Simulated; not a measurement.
The input, for the program:

```yaml
crystal:
  periodic: [false, false, false]
  atoms:
    - {symbol: Al, position_ang: [0.000000, 0.000000, 0.056222]}
    - {symbol: O, position_ang: [0.000000, 0.000000, -1.680778]}
    - {symbol: H, position_ang: [0.000000, 0.000000, 1.624557]}
basis:
  gaussian: {orbitals: 6-31G}
correlation: {method: fic_nevpt4_sd, electrons: valence, active_space: {window: {electrons: 10, orbitals: 5}, states: [{multiplicity: 1, weights: [0.5, 1, 1]}]}}
```

```sh
$ dft run in.yaml --threads 1 --pin off --events-out ev --progress --plain --max-ram 2393MiB
```

Log:

```
440 factors; integrals over basis functions are off by at most 6.2e-8 eV
mean field evaluation 1: about -8625.3747 eV, gradient 5.2e1 eV
mean field evaluation 2: about -8625.3770 eV, gradient 5.3e1 eV
mean field evaluation 4: about -8632.4154 eV, gradient 4.0e0 eV
mean field evaluation 8: about -8632.5020 eV, gradient 4.3e-3 eV
mean field -8632.50195987 eV, -317.2385957052 hartree, gradient 2.4e-6 eV, S^2 0.000000; 0 other end points of the search recorded, 0 dependent functions left out
reference -8632.50195987 eV, -317.2385957052 hartree; 11, 11 occupied and 13, 13 virtual orbitals, 440 factors
Error: 3 states are sought, and the space of determinants holds 1 states of this symmetry and spin
```

The run gave no result to rely on (stopped by an error).

Ran on 1 thread of Arm Neoverse V1, shared host: 0.18 s wall, 0.14 GiB peak host memory.
